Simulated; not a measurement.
Born–Oppenheimer molecular dynamics of C₄H₁₀S (15 atoms, charge 0, multiplicity 1). It goes on from the last frame of an earlier run, with new velocities.

Theory: RKS PBE-D4/STO-3G.

```yaml
ensemble: NVT, Langevin thermostat
time_step: 0.25 fs
steps_asked: 400
set_temperature: 500 K
friction: 0.05 /fs
masses: H 10 u
seed: 77363
```

Frames 1.25 fs apart, positions in Å.

Velocities at 65.0 fs (Å/ps):

```
C 4.33 4.45 -3.28
C -4.91 -5.02 -4.70
C -1.39 -1.04 -2.13
C 0.85 -1.20 5.40
S -3.95 -6.04 2.33
H 0.87 -4.87 3.44
H 2.15 6.82 -3.84
H -7.05 -12.21 -2.66
H 0.52 -5.52 1.84
H -0.67 -10.39 -7.69
H -1.34 7.56 3.55
H 4.92 -0.97 4.38
H -6.21 8.93 8.20
H -6.78 0.69 0.06
H 6.15 5.59 1.26
```

```xyz
15
Properties=species:S:1:pos:R:3 time_fs=65.0 energy_less_start_eV=0.699 T=349
C -0.518 1.554 1.135
C 0.373 0.554 0.455
C -0.293 -0.622 -0.197
C 0.759 -1.756 -0.721
S -1.232 -0.075 -1.696
H 0.132 2.384 1.269
H -1.445 1.960 0.561
H -0.893 1.206 2.151
H 1.082 0.152 1.265
H 1.060 1.224 -0.196
H -1.044 -1.020 0.516
H 0.158 -2.617 -1.036
H 1.190 -1.475 -1.652
H 1.616 -2.037 0.061
H -2.242 0.406 -1.031
15
Properties=species:S:1:pos:R:3 time_fs=66.2 energy_less_start_eV=0.664 T=333
C -0.518 1.563 1.132
C 0.368 0.550 0.451
C -0.295 -0.623 -0.203
C 0.760 -1.756 -0.713
S -1.236 -0.084 -1.694
H 0.130 2.383 1.272
H -1.443 1.968 0.556
H -0.899 1.191 2.145
H 1.081 0.145 1.263
H 1.059 1.209 -0.204
H -1.044 -1.011 0.519
H 0.165 -2.621 -1.030
H 1.183 -1.464 -1.643
H 1.607 -2.036 0.061
H -2.237 0.414 -1.030
15
Properties=species:S:1:pos:R:3 time_fs=67.5 energy_less_start_eV=0.534 T=414
C -0.526 1.575 1.130
C 0.367 0.552 0.448
C -0.297 -0.626 -0.211
C 0.760 -1.756 -0.701
S -1.237 -0.092 -1.695
H 0.125 2.386 1.275
H -1.442 1.972 0.554
H -0.905 1.182 2.138
H 1.082 0.140 1.261
H 1.056 1.193 -0.210
H -1.043 -1.004 0.523
H 0.170 -2.624 -1.023
H 1.182 -1.452 -1.633
H 1.595 -2.030 0.061
H -2.236 0.425 -1.028
15
Properties=species:S:1:pos:R:3 time_fs=68.8 energy_less_start_eV=0.361 T=503
C -0.538 1.585 1.127
C 0.370 0.557 0.445
C -0.299 -0.629 -0.225
C 0.759 -1.759 -0.688
S -1.238 -0.102 -1.697
H 0.124 2.391 1.281
H -1.442 1.975 0.558
H -0.911 1.176 2.130
H 1.081 0.138 1.261
H 1.054 1.174 -0.217
H -1.042 -0.999 0.526
H 0.174 -2.626 -1.015
H 1.184 -1.439 -1.625
H 1.582 -2.021 0.059
H -2.237 0.439 -1.023
15
Properties=species:S:1:pos:R:3 time_fs=70.0 energy_less_start_eV=0.216 T=577
C -0.550 1.593 1.126
C 0.378 0.559 0.443
C -0.300 -0.633 -0.238
C 0.757 -1.760 -0.670
S -1.237 -0.113 -1.702
H 0.127 2.399 1.286
H -1.444 1.975 0.563
H -0.919 1.173 2.122
H 1.079 0.141 1.260
H 1.053 1.152 -0.224
H -1.040 -0.997 0.529
H 0.177 -2.628 -1.004
H 1.190 -1.424 -1.618
H 1.569 -2.009 0.052
H -2.237 0.454 -1.020
15
Properties=species:S:1:pos:R:3 time_fs=71.2 energy_less_start_eV=0.147 T=591
C -0.562 1.600 1.128
C 0.388 0.561 0.444
C -0.296 -0.639 -0.251
C 0.756 -1.759 -0.654
S -1.235 -0.120 -1.706
H 0.133 2.409 1.295
H -1.445 1.973 0.562
H -0.925 1.173 2.114
H 1.075 0.144 1.260
H 1.047 1.127 -0.233
H -1.037 -0.993 0.532
H 0.177 -2.631 -0.990
H 1.195 -1.411 -1.611
H 1.558 -1.997 0.045
H -2.236 0.470 -1.021
15
Properties=species:S:1:pos:R:3 time_fs=72.5 energy_less_start_eV=0.160 T=517
C -0.572 1.608 1.133
C 0.399 0.561 0.446
C -0.292 -0.645 -0.265
C 0.752 -1.756 -0.640
S -1.233 -0.127 -1.710
H 0.136 2.422 1.305
H -1.446 1.972 0.555
H -0.925 1.171 2.106
H 1.073 0.148 1.259
H 1.041 1.105 -0.244
H -1.034 -0.987 0.533
H 0.177 -2.635 -0.979
H 1.202 -1.396 -1.608
H 1.548 -1.988 0.042
H -2.236 0.487 -1.020
15
Properties=species:S:1:pos:R:3 time_fs=73.8 energy_less_start_eV=0.220 T=462
C -0.580 1.616 1.138
C 0.410 0.560 0.451
C -0.293 -0.651 -0.276
C 0.745 -1.753 -0.632
S -1.231 -0.132 -1.714
H 0.139 2.435 1.315
H -1.446 1.974 0.545
H -0.925 1.167 2.103
H 1.072 0.151 1.254
H 1.037 1.083 -0.256
H -1.033 -0.981 0.532
H 0.179 -2.638 -0.968
H 1.208 -1.383 -1.606
H 1.536 -1.982 0.039
H -2.233 0.504 -1.019
15
Properties=species:S:1:pos:R:3 time_fs=75.0 energy_less_start_eV=0.285 T=559
C -0.587 1.624 1.143
C 0.423 0.560 0.460
C -0.292 -0.657 -0.281
C 0.734 -1.752 -0.630
S -1.229 -0.138 -1.716
H 0.141 2.449 1.325
H -1.447 1.971 0.531
H -0.926 1.162 2.097
H 1.073 0.155 1.249
H 1.031 1.061 -0.272
H -1.030 -0.971 0.529
H 0.179 -2.641 -0.959
H 1.210 -1.371 -1.602
H 1.529 -1.974 0.040
H -2.231 0.519 -1.016
15
Properties=species:S:1:pos:R:3 time_fs=76.2 energy_less_start_eV=0.326 T=532
C -0.593 1.633 1.145
C 0.433 0.559 0.469
C -0.294 -0.664 -0.282
C 0.723 -1.750 -0.635
S -1.229 -0.146 -1.720
H 0.141 2.461 1.336
H -1.448 1.968 0.516
H -0.924 1.159 2.089
H 1.075 0.161 1.247
H 1.025 1.042 -0.291
H -1.028 -0.960 0.522
H 0.180 -2.646 -0.948
H 1.214 -1.361 -1.594
H 1.524 -1.968 0.041
H -2.226 0.531 -1.011
15
Properties=species:S:1:pos:R:3 time_fs=77.5 energy_less_start_eV=0.324 T=565
C -0.595 1.642 1.147
C 0.433 0.560 0.478
C -0.296 -0.669 -0.280
C 0.711 -1.742 -0.647
S -1.230 -0.154 -1.723
H 0.143 2.472 1.347
H -1.445 1.965 0.500
H -0.919 1.157 2.082
H 1.082 0.166 1.243
H 1.020 1.025 -0.311
H -1.025 -0.953 0.518
H 0.183 -2.651 -0.940
H 1.217 -1.351 -1.581
H 1.521 -1.961 0.042
H -2.222 0.540 -1.008
15
Properties=species:S:1:pos:R:3 time_fs=78.8 energy_less_start_eV=0.326 T=563
C -0.592 1.652 1.151
C 0.425 0.561 0.483
C -0.299 -0.672 -0.279
C 0.703 -1.733 -0.664
S -1.236 -0.161 -1.727
H 0.146 2.484 1.357
H -1.439 1.963 0.486
H -0.915 1.154 2.077
H 1.093 0.173 1.236
H 1.012 1.009 -0.331
H -1.019 -0.945 0.516
H 0.186 -2.655 -0.932
H 1.223 -1.342 -1.567
H 1.518 -1.952 0.045
H -2.220 0.545 -1.002
```

Of the whole run (100 fs, mean temperature of the second half 500 K): A run of 0.1 ps of so small a system gives no equilibrium averages. Limits of this set-up: minimal basis.

Run time: 12 min on 1 thread of Arm Neoverse V2, with other jobs on the host, peak memory 0.086 GiB.
